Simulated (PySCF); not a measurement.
# UB3LYP/6-31G run of SiH3 (silyl radical)

Aim: the energy change on altering one bond length of SiH3 (silyl radical) at UB3LYP/6-31G, from 2 runs. Input form: a Python script.

Program for the calculation: PySCF 2.14.0.

9 further runs of the same task are left out: 2 that didn't finish, 7 set aside as unsound or not needed.

### 1 The molecule

SiH3: 4 atoms, total charge 0, spin state doublet. As SMILES, `[SiH3]`. The coordinates come from a PBE0-D4/def2-TZVP relaxation.

Bond lengths: Si1–H2 1.486 Å, Si1–H3 1.486 Å, Si1–H4 1.486 Å. Angles: H2–Si1–H3 111.2°, H2–Si1–H4 111.2°, H3–Si1–H4 111.2°.

### 2 A single-point energy at UB3LYP/6-31G

input.py

```python
from pyscf import gto, dft

mol = gto.M(
    atom='''
Si     0.555164    -0.050834    -0.309972
H      1.056640     1.257235     2.123863
H     -0.423374    -2.648735     0.113629
H     -1.188430     1.442333    -1.927502
''',
    basis='6-31g',
    verbose=3,
    unit='bohr',
    spin=1,
    charge=0,
    max_memory=1860,
)

mf = dft.UKS(mol, xc='b3lyp')
mf.conv_tol = 1e-10
mf.grids.level = 5
mf.kernel()
if not mf.converged:
    mf = mf.newton().run(mf.mo_coeff, mf.mo_occ)

e_tot = mf.e_tot
print('Final energy', e_tot)
```

The run is started by

```
OMP_NUM_THREADS=1 python input.py
```

Output:

```text
converged SCF energy = -291.206551164438  <S^2> = 0.75109263  2S+1 = 2.0010923
Final energy -291.20655116443754
```

It took 3 s on 1 thread of Arm Neoverse V1, shared host; peak memory 0.19 GiB.

### 3 The distorted shape

run.py

```python
from pyscf import gto, dft

mol = gto.M(
    atom=[
    ('Si', (0.755137, -0.421994, 0.263970)),
    ('H', (1.020507, 0.270206, 1.551900)),
    ('H', (0.237317, -1.796744, 0.488130)),
    ('H', (-0.628890, 0.763250, -1.019990)),
],
    charge=0,
    spin=1,
    verbose=3,
    max_memory=1860,
    basis='6-31g',
)

mf = dft.UKS(mol, xc='b3lyp')
mf.conv_tol = 1e-10
mf.grids.level = 5
mf.kernel()
if not mf.converged:
    mf = mf.newton().run(mf.mo_coeff, mf.mo_occ)

e_tot = mf.e_tot
print('E = %.10f Eh' % e_tot)
```

The run is started by

```
OMP_NUM_THREADS=1 python run.py
```

Output:

```text
WARN: HOMO -0.172993780883924 >= LUMO -0.172993780883925

converged SCF energy = -291.142265692245  <S^2> = 0.75196775  2S+1 = 2.0019668
E = -291.1422656922 Eh
```

Wall time 3.6 s (1 thread of Arm Neoverse V1, shared host); peak memory 0.19 GiB.

### 4 Summary of results

Level: UB3LYP/6-31G.

| quantity | value |
| --- | --- |
| first shape: total energy | -291.20655 Eh |
| first shape: dipole moment | 0.00 D |
| first shape: HOMO energy (highest over α and β) | -6.06 eV |
| first shape: LUMO energy (lowest over α and β) | -2.99 eV |
| first shape: ⟨S²⟩ | 0.751 |
| distorted shape: total energy | -291.14227 Eh |
| distorted shape: dipole moment | 1.24 D |
| distorted shape: HOMO energy (highest over α and β) | -6.32 eV |
| distorted shape: LUMO energy (lowest over α and β) | -3.44 eV |
| distorted shape: ⟨S²⟩ | 0.752 |
| energy change with the Si1–H4 bond stretched from 1.486 to 2.229 Å | 1.749 eV |

**Reading.** With the Si1–H4 bond stretched from 1.486 to 2.229 Å the energy rises by 1.75 eV (169 kJ/mol). The first shape isn't relaxed at this level, so the change isn't measured from a minimum. Mulliken charges (distorted shape) run from -0.09 on H2 to +0.27 on Si1.
